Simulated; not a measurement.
The input, for the program:

```yaml
crystal:
  periodic: [false, false, false]
  atoms:
    - {symbol: B, position_ang: [0.000000, 0.000000, 0.219405]}
    - {symbol: Al, position_ang: [0.000000, 0.000000, -1.471032]}
    - {symbol: H, position_ang: [0.000000, 0.000000, 1.251627]}
basis:
  gaussian: {orbitals: cc-pVDZ}
magnetization: {spin_polarized: true, initial_magnetization: 3}
correlation: {method: ccsdt_q, electrons: valence}
```

```sh
$ dft run in.yaml --threads 1 --pin off --events-out ev --progress --plain --max-ram 2393MiB
```

Log:

```
651 factors; integrals over basis functions are off by at most 1.7e-7 eV
mean field evaluation 1: about -7264.5504 eV, gradient 1.1e1 eV
mean field evaluation 2: about -7264.6179 eV, gradient 1.1e1 eV
mean field evaluation 4: about -7265.9129 eV, gradient 1.5e0 eV
mean field evaluation 8: about -7265.9847 eV, gradient 3.9e-1 eV
mean field evaluation 16: about -7265.9961 eV, gradient 1.8e-6 eV
mean field evaluation 32: about -7262.8226 eV, gradient 1.6e-1 eV
mean field evaluation 64: about -7262.8207 eV, gradient 4.6e-2 eV
mean field evaluation 96: about -7262.4959 eV, gradient 5.3e0 eV
mean field -7265.99610394 eV, -267.0204317507 hartree, gradient 1.8e-6 eV, S^2 3.755761; 1 other end points of the search recorded, 0 dependent functions left out
determinant -7265.99610394 eV, -267.0204317507 hartree, with singles and doubles -7269.30110725 eV, -267.1418883821 hartree
determinant -7262.82071212 eV, -266.9037382537 hartree, with singles and doubles -7265.64302103 eV, -267.0074561930 hartree
6 core orbitals not correlated: weight in the atoms' cores, before any rotation towards them, 1.000 or more for the frozen orbitals, at most 0.000 for the correlated occupied ones
reference -7265.99610394 eV, -267.0204317507 hartree; 5, 2 occupied and 26, 29 virtual orbitals, 651 factors
second order -2.65020043 eV of doubles, -0.00000000 eV of singles
cycle   1  -3.11136418 eV  change   -4.6e-1 eV  update   6.9e-2
cycle   2  -3.39880498 eV  change   -2.9e-1 eV  update   3.5e-2
cycle   3  -3.45245924 eV  change   -5.4e-2 eV  update   1.7e-2
cycle   4  -3.45160045 eV  change    8.6e-4 eV  update   8.2e-3
cycle   5  -3.45622987 eV  change   -4.6e-3 eV  update   3.5e-3
cycle   6  -3.45600770 eV  change    2.2e-4 eV  update   1.8e-3
cycle   7  -3.45593918 eV  change    6.9e-5 eV  update   7.8e-4
cycle   8  -3.45669651 eV  change   -7.6e-4 eV  update   3.2e-4
cycle   9  -3.45663746 eV  change    5.9e-5 eV  update   1.1e-4
cycle  10  -3.45651003 eV  change    1.3e-4 eV  update   4.4e-5
cycle  11  -3.45651877 eV  change   -8.7e-6 eV  update   1.7e-5
cycle  12  -3.45653476 eV  change   -1.6e-5 eV  update   6.0e-6
cycle  13  -3.45654311 eV  change   -8.3e-6 eV  update   2.7e-6
cycle  14  -3.45654453 eV  change   -1.4e-6 eV  update   8.7e-7
cycle  15  -3.45654355 eV  change    9.8e-7 eV  update   3.3e-7
cycle  16  -3.45654340 eV  change    1.5e-7 eV  update   1.3e-7
perturbative correction -0.00771928 eV, -0.0002836782 hartree
Total energy: -7269.46036661 eV, -267.1477410558 hartree
```

Ran on 1 thread of Arm Neoverse V1, shared host: 4.5 s wall, 0.13 GiB peak host memory.
